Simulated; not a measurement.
`C=C(C)C=O` + CH₃SH → `CSC=O` + propene at 700 K and 1 bar (substitution at a C–C bond).

Isolated molecules relaxed with PBE0-D4/def2-TZVP; ΔE leaves out vibrations. CBS: MP2 limit from def2 TZ/QZ plus the TZ coupled-cluster correction, frozen cores. This one scheme is used for every species. Each species was taken in one conformer, which may not be the lowest.

| species | CCSD(T)/CBS energy (Eh) | H − E (kJ/mol) | S (J/(mol·K)) |
| --- | --- | --- | --- |
| `C=C(C)C=O` | -230.96479 | 303.9 | 414.4 |
| CH₃SH | -438.22835 | 160.2 | 309.0 |
| `CSC=O` | -551.44948 | 207.4 | 387.8 |
| `C=CC` | -117.74610 | 260.0 | 340.6 |

H − E and S are ideal-gas, rigid-rotor, harmonic terms from PBE0-D4/def2-TZVP, for one conformer and one mirror image of each species. 1 Eh = 2625.50 kJ/mol, R = 8.31446 J/(mol·K).

Task: By hand: ΔE, ΔH, ΔS and ΔG.

Result: ΔE = (-551.44948) + (-117.74610) − (-230.96479) − (-438.22835) = -0.00244 Eh = -6.4 kJ/mol. Δ(H − E) = 207.4 + 260.0 − 303.9 − 160.2 = 3.3, so ΔH = -3.1 kJ/mol. ΔS = 387.8 + 340.6 − 414.4 − 309.0 = 5.0 J/(mol·K). ΔG = -3.1 − 700 × (5.0)/1000 = -6.6 kJ/mol.

Task: By hand: the equilibrium constant, and the temperature at which ΔG would vanish if ΔH and ΔS stayed fixed.

Result: log₁₀ K = −ΔG/(RT ln 10) = 0.5. ΔH and −TΔS have one sign here, so there is no such temperature. One of them is within its doubt of zero, so this could turn.

TΔS isn't small against ΔH here. A doubt of 5 kJ/mol in ΔE shifts log₁₀ K by 0.4 here. Other conformers and mirror images would add mixing entropy, several J/(mol·K) or more a flexible species. These are equilibria of isolated gas molecules and say nothing of rates. Largest T1 diagnostic: 0.016 (customary marks: 0.02 for closed shells, 0.045 for open ones).

Wall-clock times of runs on species here (6 to 11 atoms): PBE0-D4/def2-TZVP relaxation (4 runs), 2.7 to 33 s each; PBE0-D4/def2-TZVP vibrational analysis (4 runs), 7.5 s to 2 min each. They ran on 2 to 4 threads of Arm Neoverse V1 or Intel Xeon 6975P-C (where recorded). Some hosts were shared, so the times are rough. The program was a development build.
